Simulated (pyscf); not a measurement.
**Concerted two-bond exchange: HF (SMILES F) + F–GeH₂• (SMILES [F][GeH2]) → F–GeH•–F (SMILES [F][GeH][F]) + H₂ (SMILES [H][H])**

Gas phase, doublet surface, charge 0. Bonds broken: F1–H5, Ge2–H6. Bonds formed: F1–Ge2, H5–H6. Single points on ωB97X-D3(BJ)/def2-SVP structures (PySCF, gas phase).

Transition state (Å):

```xyz
6

F      1.3486    -0.9930    -0.7616
Ge     0.3006     0.3929     0.2586
F      1.6339     0.9296     1.2396
H      0.3284     1.3117    -1.0211
H      0.8136    -1.5291     0.0982
H      0.1237    -1.3599     0.8812
```

One imaginary mode, 1116i cm⁻¹; descent along it reached the two sides named, in the forms told below.

| bond | change | reactant side (Å) | saddle | product side |
|---|---|---|---|---|
| F1–H5 | breaks | 0.936 | 1.146 | 2.425 |
| Ge2–H6 | breaks | 1.542 | 1.869 | 3.9 |
| F1–Ge2 | forms | 3.0 | 2.015 | 1.741 |
| H5–H6 | forms | 3.0 | 1.057 | 0.760 |

Electronic energies relative to the separated reactants (kcal/mol):

```json
[
 {"level": "ωB97X-D3(BJ)/def2-TZVP", "barrier": "26.5", "reaction energy": "-14.3", "reverse barrier": "40.8"},
 {"level": "PBE/def2-TZVP", "barrier": "18.5", "reaction energy": "-14.9", "reverse barrier": "33.4"},
 {"level": "r²SCAN/def2-TZVP", "barrier": "20.9", "reaction energy": "-16.1", "reverse barrier": "37.0"},
 {"level": "B3LYP-D3(BJ)/def2-TZVP", "barrier": "24.2", "reaction energy": "-14.9", "reverse barrier": "39.1"},
 {"level": "PBE0-D3(BJ)/def2-TZVP", "barrier": "24.2", "reaction energy": "-12.5", "reverse barrier": "36.6"},
 {"level": "M06-2X/def2-TZVP", "barrier": "26.5", "reaction energy": "-17.1", "reverse barrier": "43.6"},
 {"level": "ωB97M-D3(BJ)/def2-TZVP", "barrier": "26.6", "reaction energy": "-13.6", "reverse barrier": "40.2"},
 {"level": "HF/def2-TZVP", "barrier": "46.1", "reaction energy": "-11.7", "reverse barrier": "57.8"}
]
```

With ωB97M-D3(BJ)/def2-TZVP energies and thermal terms (ideal gas, 1 atm, RRHO with modes under 100 cm⁻¹ raised to 100, one conformer, R ln 2 for chiral ones without a mode under 150 cm⁻¹), in kcal/mol:

```json
[
 {"T (K)": "298", "ΔH‡": "24.1", "ΔG‡": "33.5", "ΔH": "-15.9", "ΔG": "-14.5"},
 {"T (K)": "600", "ΔH‡": "24.0", "ΔG‡": "43.0", "ΔH": "-15.3", "ΔG": "-13.3"},
 {"T (K)": "900", "ΔH‡": "24.3", "ΔG‡": "52.5", "ΔH": "-14.8", "ΔG": "-12.5"},
 {"T (K)": "1200", "ΔH‡": "24.9", "ΔG‡": "61.8", "ΔH": "-14.5", "ΔG": "-11.7"}
]
```

On the reactant side the descent ends in a complex, 6.5 kcal/mol under the separated species and 33.0 kcal/mol under the saddle at ωB97X-D3(BJ)/def2-TZVP. This saddle turned up in a search for another step; its sides and bond changes are read from the two ends of the descent. The same reactants also have a lower saddle, which leads back to the same species, F–GeH₂• + HF, and so gives no new product (barrier +12.2 kcal/mol at ωB97M-D3(BJ)/def2-TZVP, against +26.6 kcal/mol here). One saddle was located; it need not be the lowest between these sides. Elements up to Kr have no core potential and no relativistic terms here.
